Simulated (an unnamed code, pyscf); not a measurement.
H₂B–F + hydrogen fluoride (HF) → H₂B–F + hydrogen fluoride (HF), a four-centre exchange on the singlet surface: B–H, F–H broken, B–H, F–H formed. Optimised with ωB97X-D3(BJ)/def2-SVP in PySCF. Wave-function energies: unnamed code, frozen core, RHF or UHF references. In kJ/mol, from the separated reactants.

Cost: rough CPU time of the saddle's run relative to CCSD(T)/cc-pV(D+d)Z, from one job on a shared machine, with the HF step and its search for lower states.

```
level                 barrier  reaction energy  cost
--------------------  -------  ---------------  ----
PBE/def2-TZVP          252.48             0.00     –
M06-2X/def2-TZVP       322.10             0.00     –
CCSD(T)/cc-pV(D+d)Z    322.55             0.00     1
CCSDT(Q)/cc-pV(D+d)Z        …             0.00   100
CCSD(T)/cc-pV(T+d)Z    322.71             0.00     9
CCSD(T)/cc-pV(Q+d)Z         …             0.00     –
```

**Question.** Some entries are withheld; supply them.

**Answer.** 
- CCSDT(Q)/cc-pV(D+d)Z, barrier: 320.43
- CCSD(T)/cc-pV(Q+d)Z, barrier: 321.32

In cc-pV(D+d)Z, going from CCSD(T) to CCSDT(Q) shifts the barrier by -2.11 and the reaction energy by 0.00 kJ/mol. With HF in the quadruple-zeta basis and the correlation energy extrapolated as X⁻³ from X = 3, 4, CCSD(T) gives 319.39 and 0.00; adding the double-zeta shift gives ΔE‡ = 317.28 and ΔE = 0.00 kJ/mol, without core correlation, relativity or geometry relaxation at these levels. The same reactants have a lower exit, to F–BH–F + H₂ (barrier +57.20 kJ/mol at ωB97M-D3(BJ), against +305.09 kJ/mol here). Another saddle between the same species, by other bonds, lies lower (52.51 kJ/mol against 305.09 kJ/mol at ωB97M-D3(BJ)).
